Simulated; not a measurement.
Consider the substitution at a C–C bond: `CCC1CO1` + NH₃ → `NC1CO1` + `CC`.

Calculated with an electronic-structure code (gas phase, PBE0-D4/def2-TZVP geometries, no zero-point term in ΔE). CCSD(T)/CBS is the MP2 limit (def2-TZVPP, def2-QZVPP) plus CCSD(T) − MP2 in def2-TZVPP, frozen cores. This one scheme is used for every species. Functionals use def2-TZVPP. B3LYP here is the variant with VWN-RPA as its local correlation; programs differ in this. One conformer a species, not always the lowest.

(1) Is it downhill or uphill in electronic energy at CCSD(T)/CBS, and by how much? (An estimate is asked.)

(2) What do these levels give: revPBE-D4, BLYP-D4, B3LYP-D4, r2SCAN0-D4, B2PLYP, PBE-QIDH, PBE, PBE0, B3LYP, r2SCAN0, CCSD/def2-SVP, HF/def2-QZVPP? (An estimate is asked.)

Largest T1 diagnostic among the species: 0.011.

Results:

(1) Computed: Uphill: ΔE = +4.3 kcal/mol.

(2) The program gave: revPBE-D4 2.2, BLYP-D4 1.9, B3LYP-D4 2.3, r2SCAN0-D4 2.8, B2PLYP 2.4, PBE-QIDH 3.1, PBE 1.4, PBE0 2.0, B3LYP 1.3, r2SCAN0 2.5, CCSD/def2-SVP 1.2, HF/def2-QZVPP 2.0 kcal/mol.

Leaving LDA and LC-ωPBE aside and taking each functional with its dispersion term where it has one, the values spread over 1.2 kcal/mol, from BLYP-D4 to PBE-QIDH. The D4 term adds +1.0 kcal/mol with B3LYP and +0.6 kcal/mol with PBE0; it sums over pairs of atoms, weighted by their polarisabilities, and B3LYP, whose exchange is more repulsive, gets the larger term. At CCSD(T), def2-SVP lies −3.1 kcal/mol from the extrapolated value and def2-TZVPP −0.5 kcal/mol.

Wall-clock times of runs on species here (4 to 13 atoms): revPBE-D4/def2-TZVPP single point (4 runs), 0.56 to 1.9 s each on 2 to 4 threads; CCSD(T)/def2-QZVPP single point (2 runs), 10 s to 4.8 min each on 2 threads. They ran on various AMD EPYC, Arm Neoverse and Intel Xeon processors (where recorded). Some hosts were shared, and the program was a development build.
